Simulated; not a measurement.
in.yaml

```yaml
crystal:
  periodic: [false, false, false]
  atoms:
    - {symbol: Al, position_ang: [0.000000, 0.000000, 1.016200]}
    - {symbol: P, position_ang: [0.000000, 0.000000, -3.613800]}
    - {symbol: H, position_ang: [0.000000, 0.000000, 2.597600]}
basis:
  gaussian: {orbitals: def2-SVP}
magnetization: {spin_polarized: true, initial_magnetization: 1}
correlation: {method: ccsdt, electrons: valence}
scf: {omitted_lower_state_checks: [cluster_reference]}
```

```sh
$ dft run in.yaml --threads 1 --pin off --events-out ev --progress --plain --max-ram 2393MiB
```

The program prints:

```
these checks for a lower state are left out or cut short: cluster_reference
585 factors; integrals over basis functions are off by at most 2.0e-7 eV
mean field evaluation 1: about -15858.9849 eV, gradient 9.0e0 eV
mean field evaluation 2: about -15858.9858 eV, gradient 9.0e0 eV
mean field evaluation 4: about -15860.9675 eV, gradient 1.1e0 eV
mean field evaluation 8: about -15861.0035 eV, gradient 6.4e-3 eV
mean field evaluation 16: about -15861.0035 eV, gradient 3.7e-4 eV
mean field evaluation 32: about -15862.4929 eV, gradient 9.6e-2 eV
mean field evaluation 64: about -15862.4942 eV, gradient 2.0e-2 eV
mean field evaluation 96: about -15862.4805 eV, gradient 4.2e-3 eV
mean field evaluation 128: about -15857.6009 eV, gradient 1.7e1 eV
mean field evaluation 160: about -15862.4947 eV, gradient 2.7e-2 eV
...
cycle  28  -4.92416861 eV  change    1.6e-6 eV  update   3.2e-6
cycle  29  -4.92417018 eV  change   -1.6e-6 eV  update   3.6e-6
cycle  30  -4.92417422 eV  change   -4.0e-6 eV  update   2.7e-6
cycle  31  -4.92417789 eV  change   -3.7e-6 eV  update   4.2e-6
cycle  32  -4.92417966 eV  change   -1.8e-6 eV  update   2.2e-6
cycle  33  -4.92418194 eV  change   -2.3e-6 eV  update   2.3e-6
cycle  34  -4.92418270 eV  change   -7.6e-7 eV  update   1.7e-6
cycle  35  -4.92418218 eV  change    5.1e-7 eV  update   1.7e-6
cycle  36  -4.92418187 eV  change    3.1e-7 eV  update   1.4e-6
cycle  37  -4.92418175 eV  change    1.2e-7 eV  update   6.7e-7
WARN: the results are in doubt because among natural orbitals full CI differs from the method by +1.946 eV
Total energy: -15867.41899301 eV, -583.1168926704 hartree
In doubt: among natural orbitals full CI differs from the method by +1.946 eV
Checks for a lower state left out: cluster_reference
```

Ran on 1 thread of Arm Neoverse V1, shared host: 10 s wall, 0.14 GiB peak host memory.
